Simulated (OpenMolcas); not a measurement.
# CH6N+ (methanamine, conjugate acid): HF/pcseg-0 (RICD fitting)

Aim: the energy difference between two shapes of CH6N+ (methanamine, conjugate acid) at HF/pcseg-0 (RICD fitting), from 2 runs. 

The calculation is run with OpenMolcas 26.06.

**1. Starting point**

CH6N+ has 8 atoms, charge +1, and is taken as a singlet. As SMILES, `C[NH3+]`. Geometry: relaxed at PBE0-D4/def2-TZVP.

Bond lengths: C1–N2 1.497 Å, C1–H3 1.087 Å, C1–H4 1.088 Å, C1–H5 1.087 Å, N2–H6 1.023 Å, N2–H7 1.023 Å, N2–H8 1.023 Å. Some angles: C1–N2–H6 111.4°, C1–N2–H7 111.4°, C1–N2–H8 111.4°, N2–C1–H3 108.5°, N2–C1–H4 108.5°, N2–C1–H5 108.5°, H6–N2–H7 107.4°, H6–N2–H8 107.4°, H7–N2–H8 107.4°, H3–C1–H4 110.4°.

**2. Energy and gradient at HF/pcseg-0 (RICD fitting)**

Input file mol.input:

```
&GATEWAY
BasLib=$CurrDir
Coord
8
bohr
C     -0.42537735     0.55368975    -1.25364431
N      0.41328310    -0.53781606     1.21792849
H     -0.07747877    -0.83299128    -2.72989836
H     -2.43169958     0.98152375    -1.12967828
H      0.65308935     2.26634854    -1.60910180
H      0.12377706     0.70165531     2.67188377
H      2.29582827    -0.97377587     1.19487383
H     -0.55142208    -2.15863415     1.63782563
Basis=pcseg-0
Group=NoSym
RICD
&SEWARD
&SCF
Charge=1
PrOrbitals=1 1
&ALASKA
```

The basis set pcseg-0 is read from a file made from the Basis Set Exchange's data (not shown).

The run is started by

```console
export MOLCAS_MEM=1860
pymolcas mol.input > mol.log
```

Standard output, shortened:

```text
--- Start Module: gateway ---
[...]
--- Stop Module: gateway /rc=_RC_ALL_IS_WELL_ ---
[...]
      Basis functions           30
[...]
--- Start Module: scf ---
[...]
       Convergence after  11 Iterations
[...]
::    Total SCF energy                                -95.2952566471
[...]
      Total spin, S                                     0.0000000000
[...]
      Total electronic charge=   18.000000
      Total            charge=    1.000000
[...]
      Dipole Moment (debye):
      Origin of the operator (angstrom)=    0.0115   -0.0149    0.0338
                   X=  6.2919E-01               Y= -8.1871E-01               Z=  1.8537E+00           Total=  2.1219E+00
      Center of Charge (angstrom)
[...]
--- Stop Module: scf /rc=_RC_ALL_IS_WELL_ ---
--- Start Module: alaska ---
[...]
 *              Molecular gradients               *
 **************************************************
  Irreducible representation: a
 ------------------------------------------------------------------------------------------
                              X                       Y                       Z
 ------------------------------------------------------------------------------------------
  C1                9.07722449844472E-03   -1.16375023187749E-02    2.64615698061408E-02
  N2               -7.51329666351230E-03    9.67877946606976E-03   -2.19181605730698E-02
  H3                1.37369952822375E-03   -4.17296047742299E-03   -2.25943972523002E-03
  H4               -4.62903044618601E-03    4.24083798660102E-04    1.79776352147065E-03
  H5                3.21185642565780E-03    3.64534566765107E-03    5.90436659154259E-04
  H6                3.70071092356761E-04   -2.00851873115782E-03   -3.04933271837227E-03
  H7               -3.45934872351128E-03    9.72877169729491E-04   -4.16673785885807E-04
  H8                1.56882428852412E-03    3.09789542524408E-03   -1.20616318421951E-03
[...]
--- Stop Module: alaska /rc=_RC_ALL_IS_WELL_ ---
[...]
```

Run time: 1.8 s. Hardware: 1 thread of Arm Neoverse V1, shared host; peak memory 0.22 GiB.

**3. The distorted shape**

Input file mol.input:

```
* CH6N Hartree-Fock
&gateway
baslib = $CurrDir
coord
8
bohr
C     -0.33671518     0.32255357    -1.38742747
N      0.39688973    -0.44219591     0.94760694
H     -0.26772128    -0.74279276    -2.48350642
H     -2.75313254     0.79968107    -1.24218690
H      1.20423931     2.17289025    -1.70510555
H      0.01068640     0.80442996     2.47620641
H      2.40361636    -0.88350743     1.22478063
H     -0.64002567    -2.27831240     1.81608728
basis = pcseg-0
group = NoSym
ricd
&seward
&scf
charge = 1
prorbitals = 1 1
&alaska
```

The basis set pcseg-0 is read from a file made from the Basis Set Exchange's data (not shown).

The run is started by

```console
export MOLCAS_MEM=1860
pymolcas mol.input > mol.log
```

Standard output, shortened:

```text
--- Start Module: gateway ---
[...]
--- Stop Module: gateway /rc=_RC_ALL_IS_WELL_ ---
[...]
      Basis functions           30
[...]
--- Start Module: scf ---
[...]
       Convergence after  12 Iterations
[...]
::    Total SCF energy                                -95.1086253848
[...]
      Total spin, S                                     0.0000000000
[...]
      Total electronic charge=   18.000000
      Total            charge=    1.000000
[...]
      Dipole Moment (debye):
      Origin of the operator (angstrom)=    0.0243   -0.0405   -0.0544
                   X=  6.5660E-01               Y= -1.1288E+00               Z=  2.8513E+00           Total=  3.1361E+00
      Center of Charge (angstrom)
[...]
--- Stop Module: scf /rc=_RC_ALL_IS_WELL_ ---
--- Start Module: alaska ---
[...]
 *              Molecular gradients               *
 **************************************************
  Irreducible representation: a
 ------------------------------------------------------------------------------------------
                              X                       Y                       Z
 ------------------------------------------------------------------------------------------
  C1                8.49522431734318E-02   -4.33602224215769E-01   -2.43015083442925E-01
  N2               -3.20668913055648E-02    1.20928953639049E-01   -2.01346242312434E-01
  H3               -3.73836158459880E-02    3.25588809841824E-01    3.35311360771160E-01
  H4               -8.51852841261311E-02   -1.94415995273745E-03    1.11587699476745E-02
  H5                6.90651919431897E-02    5.16607340114161E-02    1.31087595620192E-02
  H6               -4.38685224455093E-03    4.87384712422956E-03    2.91080712482557E-02
  H7                4.16953375120728E-02   -7.59833457229497E-03    1.45642753111691E-02
  H8               -3.66901291064661E-02   -5.99076258757079E-02    4.11100889150642E-02
[...]
--- Stop Module: alaska /rc=_RC_ALL_IS_WELL_ ---
[...]
```

It took 1.8 s on 1 thread of Arm Neoverse V1, shared host; peak memory 0.22 GiB.

**4. What came out**

Level: HF/pcseg-0 (RICD fitting).

| quantity | value |
| --- | --- |
| first shape: total energy | -95.29526 Eh |
| first shape: HOMO energy | -21.41 eV |
| first shape: LUMO energy | -1.57 eV |
| first shape: HOMO–LUMO gap | 19.84 eV |
| first shape: largest force on an atom | 1.558 eV/Å |
| distorted shape: total energy | -95.10863 Eh |
| distorted shape: HOMO energy | -19.34 eV |
| distorted shape: LUMO energy | -2.24 eV |
| distorted shape: HOMO–LUMO gap | 17.10 eV |
| distorted shape: largest force on an atom | 25.930 eV/Å |
| energy change with the atoms displaced | 5.078 eV |

**Reading.** With the atoms displaced the energy rises by 5.08 eV (117 kcal/mol). The first shape isn't relaxed at this level, so the change isn't measured from a minimum. The largest force (first shape) is 1.56 eV/Å: the shape isn't a stationary point for this species at this level. Mulliken charges (first shape) run from -0.90 on N2 to +0.45 on H7. Mulliken charges (distorted shape) run from -0.95 on N2 to +0.47 on H6.
